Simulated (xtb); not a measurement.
C2H7N, triplet, at the geometry of the source list (a higher spin typed on purpose: for a closed-shell molecule this is an excited state), atoms displaced at random by about 0.1 Å a coordinate. Base run: GFN1-xTB (xtb).

Input for xtb:
```
$ xtb mol.xyz --gfn 1 --uhf 2 --opt --json

# file mol.xyz
10

C      1.11865237     0.11688845     0.15541236
N     -0.06596710     0.24704357    -0.72817520
C     -1.09907844    -0.02387948    -0.04612766
H      1.28497118    -0.60307508     0.62545967
H      1.11080638     0.97576963     0.93274679
H      2.01128342     0.28130956    -0.37575683
H     -0.00292450    -0.31742617    -1.31708946
H     -1.18090133    -0.97448155     0.64038071
H     -2.11490162     0.00345127    -0.48281126
H     -1.36755317     0.62394722     0.69011625
```

Variants of this job, named by their change:

| change | ΔE vs base (µEh) | optimiser steps |
|---|---|---|
| base | 0.0 | 35 |
| opt level = lax | 167 | 22 |
| opt level = sloppy | 376 | 17 |
| engine = inertial | 1902 | - |
| alpb = cs2 | -2448 | 34 |
| opt level = tight | -7.3 | 39 |
| opt level = vtight | -7.3 | 40 |
| alpb = ether | -4278 | 29 |
| opt level = extreme | -7.3 | 40 |
| opt level = loose | 213 | 20 |
